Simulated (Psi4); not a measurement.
Someone meant to run MP2/STO-3G in Psi4 1.11 on CHN, charge -1, doublet, at the geometry of the source list (a state made from the parent by changing its charge; the spin is typed, not shown lowest) (a gas-phase anion, which may not be bound at this level).

Input for Psi4:
```
memory 2 GB

molecule mol {
-1 2
  C     1.088800    0.186900    0.000000
  N    -0.052700   -0.009000    0.000000
  H    -1.036200   -0.177900   -0.000000
}

set basis sto-3g
set reference uhf

enrgy('mp2')
print_variables()
```

It wrote (shortened):

```
Traceback (most recent call last):
  File "psi4", line 375, in <module>
  File "<string>", line 24, in <module>

NameError: name 'enrgy' is not defined

Printing out the relevant lines from the Psithon --> Python processed input file:
      H    -1.036200   -0.177900   -0.000000
    ""","mol")
    core.IO.set_default_namespace("mol")
    core.set_global_option("BASIS", "sto-3g")
    core.set_global_option("REFERENCE", "uhf")
--> enrgy('mp2')
    print_variables()

!--------------------------------!
!                                !
!  name 'enrgy' is not defined   !
!                                !
!--------------------------------!
```

Q: Diagnose this run.

A: The driver's name is misspelt. The program stops before any SCF cycle: `NameError: name 'enrgy' is not defined`. Mend: energy(...).
```diff
-enrgy('mp2')
+energy('mp2')
 print_variables()
```
The mended run converges to -91.37313 Eh.
